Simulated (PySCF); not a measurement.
## Bonding in 1,2-butanediamine

Species: 1,2-butanediamine, C4H12N2.
SMILES with atom numbers: `[CH3:1][CH2:2][C@H:3]([NH2:4])[CH2:5][NH2:6]` (hydrogens: H7, H8, H9 on C1; H10, H11 on C2; H12 on C3; H13, H14 on N4; H15, H16 on C5; H17, H18 on N6)

Geometry (PBE0-D3(BJ)/def2-SVP, Å), atoms numbered from 1 in this order:
```
atom  x, y, z in Å
C1    -2.273    0.178    0.202
C2    -0.990   -0.449   -0.315
C3     0.249   -0.133    0.532
N4     0.500    1.289    0.731
C5     1.506   -0.762   -0.070
N6     1.896   -0.056   -1.279
H7    -2.206    1.277    0.219
H8    -2.502   -0.155    1.228
H9    -3.135   -0.084   -0.430
H10   -0.782   -0.116   -1.346
H11   -1.110   -1.546   -0.366
H12    0.109   -0.579    1.533
H13    0.412    1.771   -0.164
H14   -0.201    1.699    1.343
H15    2.293   -0.773    0.710
H16    1.291   -1.812   -0.327
H17    2.350    0.818   -1.019
H18    2.587   -0.590   -1.800
```

Bond orders from the PBE0/pcSseg-1 density (PySCF). Isolated species at its PBE0-D3(BJ)/def2-SVP geometry (one conformer only).

Question: Where do the orders between heavy atoms depart from those drawn in the SMILES?

Answer: The largest departure is 0.060, at C1–C2 (drawn single, 1.060).

Question: Give the Mayer order of every bond, beside its length.

Answer: 
```json
{"bond": "C1–C2", "drawn as": "single", "length (Å)": "1.519", "Mayer order": "1.060"}
{"bond": "C2–C3", "drawn as": "single", "length (Å)": "1.533", "Mayer order": "0.977"}
{"bond": "C3–N4", "drawn as": "single", "length (Å)": "1.457", "Mayer order": "1.016"}
{"bond": "C3–C5", "drawn as": "single", "length (Å)": "1.529", "Mayer order": "1.016"}
{"bond": "C5–N6", "drawn as": "single", "length (Å)": "1.453", "Mayer order": "1.026"}
{"bond": "C1–H7", "drawn as": "single", "length (Å)": "1.102", "Mayer order": "0.959"}
{"bond": "C1–H8", "drawn as": "single", "length (Å)": "1.103", "Mayer order": "0.965"}
{"bond": "C1–H9", "drawn as": "single", "length (Å)": "1.100", "Mayer order": "0.969"}
{"bond": "C2–H10", "drawn as": "single", "length (Å)": "1.104", "Mayer order": "0.938"}
{"bond": "C2–H11", "drawn as": "single", "length (Å)": "1.104", "Mayer order": "0.945"}
{"bond": "C3–H12", "drawn as": "single", "length (Å)": "1.106", "Mayer order": "0.946"}
{"bond": "N4–H13", "drawn as": "single", "length (Å)": "1.020", "Mayer order": "0.948"}
{"bond": "N4–H14", "drawn as": "single", "length (Å)": "1.017", "Mayer order": "0.956"}
{"bond": "C5–H15", "drawn as": "single", "length (Å)": "1.109", "Mayer order": "0.948"}
{"bond": "C5–H16", "drawn as": "single", "length (Å)": "1.102", "Mayer order": "0.954"}
{"bond": "N6–H17", "drawn as": "single", "length (Å)": "1.019", "Mayer order": "0.947"}
{"bond": "N6–H18", "drawn as": "single", "length (Å)": "1.017", "Mayer order": "0.956"}
```

By pair of heavy elements: C–C: lowest C2–C3 (0.977, 1.533 Å), highest C1–C2 (1.060, 1.519 Å). C–N: all 2 within 0.02 of one another (1.016 to 1.026).

Question: Sum the orders of all bonds at each heavy atom with more than one neighbour and set the sums beside the valence in the SMILES.

Answer: C1 3.953 (drawn 4), C2 3.920 (drawn 4), C3 3.955 (drawn 4), N4 2.920 (drawn 3), C5 3.944 (drawn 4), N6 2.929 (drawn 3). Orders between atoms that aren't bonded are not in these sums.

For a closed shell the Mayer order of atoms A and B is Σ (PS)μν (PS)νμ over the basis functions μ on A and ν on B, with P the density and S the overlap matrix.

Timing: the PBE0/pcSseg-1 NMR shielding run behind this (18 atoms in its input) took 13 s of wall time on one thread (processor not recorded).
